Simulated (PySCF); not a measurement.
Ranking problems on computed properties.

All species are isolated and taken at one optimised geometry, non-relativistic unless stated. Electronic properties by PySCF.

The conformers computed, where there is a choice (atom-mapped SMILES and torsion angles):
- `[NH2:1][Si@@H:2]1[CH:3]=[CH:4][SiH2:5][CH:6]=[C:7]1[F:8]`: H–N1–Si2–C3 161°, H–N1–Si2–C3 -59°
- `[CH:1]#[C:2]/[CH:3]=[CH:4]/[N:5]([SiH3:6])[SiH2:7][F:8]`: C3–C4–N5–Si6 0°, C4–N5–Si7–F8 177°
- `[N:1]#[C:2][C@H:3]([F:4])/[C:5]([SiH3:6])=[CH:7]\[SiH3:8]`: C2–C3–C5–Si6 95°
- `[CH:1]#[C:2][Si@@:3]([F:4])([CH2:5][SiH3:6])[N:7]=[CH2:8]`: C2–Si3–C5–Si6 -63°, C2–Si3–N7–C8 117°
- `[CH3:1][SiH2:2]/[CH:3]=[C:4](/[Cl:5])[C:6]([CH3:7])=[O:8]`: C1–Si2–C3–C4 -76°, C3–C4–C6–C7 -177°
- `[CH2:1]=[CH:2][CH2:3][c:4]1[n:5][cH:6][cH:7][cH:8][n:9]1`: C1–C2–C3–C4 116°, C2–C3–C4–N5 -104°
- `[CH:1]#[C:2][C@@H:3]([C:4]#[N:5])[CH:6]1[CH2:7][NH:8][CH2:9]1`: C2–C3–C6–C7 168°

The conformers of `C#C[C@@H]1[SiH2]N[SiH2][C@H]1F` aren't listed.

Question: Rank by HOMO energy, highest first (CAM-B3LYP/def2-SVPD at GFN2-xTB geometries).
A. `C1=CC2=NSN=C2C=C1`
B. `C[SiH2]/C=C(/Cl)C(C)=O`
C. `C#C[Si@@](F)(C[SiH3])N=C`
D. `N(/C=C/C#C)([SiH3])[SiH2]F`
E. `N[Si@@H]1C=C[SiH2]C=C1F`
F. `N#C[C@H](F)/C([SiH3])=C\[SiH3]`

Answer: D (-7.49 eV), A (-8.30 eV), C (-8.80 eV), E (-8.98 eV), B (-9.17 eV), F (-9.72 eV).

Q: By how much do the two ends of that ranking differ?

A: By 2.23 eV, between `C#C/C=C/N([SiH3])[SiH2]F` and `N#C[C@H](F)/C([SiH3])=C\[SiH3]`.

Question: Rank by lowest triplet excitation (Tamm–Dancoff), highest first (TDA CAM-B3LYP/def2-SVPD at GFN2-xTB geometries).
A. `C=N[Si@](C#C)(F)C[SiH3]`
B. `C#C/C=C/N([SiH3])[SiH2]F`
C. `N[Si@@H]1C=C[SiH2]C=C1F`
D. `C#C[C@@H]1[SiH2]N[SiH2][C@H]1F`
E. `C=CCc1ncccn1`
F. `c1cccc2nsnc12`

Answer: D (5.45 eV), C (4.17 eV), E (3.98 eV), A (3.50 eV), B (3.31 eV), F (2.65 eV).

Q: By how much do the two ends of that ranking differ?

A: By 2.80 eV, between `C#C[C@@H]1[SiH2]N[SiH2][C@H]1F` and `c1ccc2nsnc2c1`.

Question: Rank by lowest singlet excitation, lowest first (TDDFT CAM-B3LYP/def2-SVPD at GFN2-xTB geometries).
A. `C[SiH2]/C=C(/Cl)C(C)=O`
B. `N[Si@@H]1C=C[SiH2]C=C1F`
C. `C#C[Si@@](F)(C[SiH3])N=C`
D. `C#C/C=C/N([SiH3])[SiH2]F`
E. `C#C[C@@H]1[SiH2]N[SiH2][C@H]1F`
F. `C=CCc1ncccn1`
G. `C1(S(=O)(=O)OCO1)=S`

Answer: G (3.06 eV), A (3.96 eV), C (4.10 eV), F (4.49 eV), D (5.20 eV), B (5.85 eV), E (6.24 eV).

Question: Rank by smallest rotational constant, lowest first (GFN2-xTB).
A. `C#C/C=C/N([SiH3])[SiH2]F`
B. `C1(=S)S(=O)(OCO1)=O`
C. `C1=C[SiH2]C=C([Si@@H]1N)F`
D. `C#C[Si@@](F)(C[SiH3])N=C`
E. `n1c(CC=C)nccc1`

Answer: A (0.560 GHz), D (0.774 GHz), C (0.826 GHz), E (0.960 GHz), B (1.114 GHz).

Q: By how much do the two ends of that ranking differ?

A: By 0.554 GHz, between `O=S1(=O)OCOC1=S` and `C#C/C=C/N([SiH3])[SiH2]F`.

Question: Rank by electronic spatial extent ⟨r²⟩ about the centre of nuclear charge, lowest first (CAM-B3LYP/def2-SVPD at GFN2-xTB geometries).
A. `C#C/C=C/N([SiH3])[SiH2]F`
B. `C(/[C@@H](F)C#N)([SiH3])=C/[SiH3]`
C. `O=S1(=O)OCOC1=S`
D. `C=CCc1ncccn1`
E. `C=N[Si@@](F)(C#C)C[SiH3]`

Answer: C (1063 bohr²), D (1260 bohr²), B (1564 bohr²), E (1593 bohr²), A (1885 bohr²).

Q: Give the two extremes of that set in Å².

A: `O=S1(=O)OCOC1=S`: 298 Å²; `C#C/C=C/N([SiH3])[SiH2]F`: 528 Å².

Question: Rank by HOMO–LUMO gap, highest first (CAM-B3LYP/def2-SVPD at GFN2-xTB geometries).
A. `C#C[Si@@](F)(C[SiH3])N=C`
B. `C#C[C@@H]1[SiH2]N[SiH2][C@H]1F`
C. `C1=CC2=NSN=C2C=C1`
D. `N[Si@@H]1C=C[SiH2]C=C1F`
E. `C#C[C@@H](C#N)C1CNC1`
F. `O1C(S(=O)(OC1)=O)=S`

Answer: B (9.59 eV), E (9.44 eV), D (9.22 eV), A (8.76 eV), F (7.31 eV), C (6.80 eV).

Cost: 10 timed runs behind this (TDDFT CAM-B3LYP/def2-SVPD; inputs of 10 to 17 atoms) took 47 s to 3.1 min of wall time each (median 2.3 min), on one thread of various AMD EPYC and Arm Neoverse processors (where recorded). Some hosts were shared with other jobs.
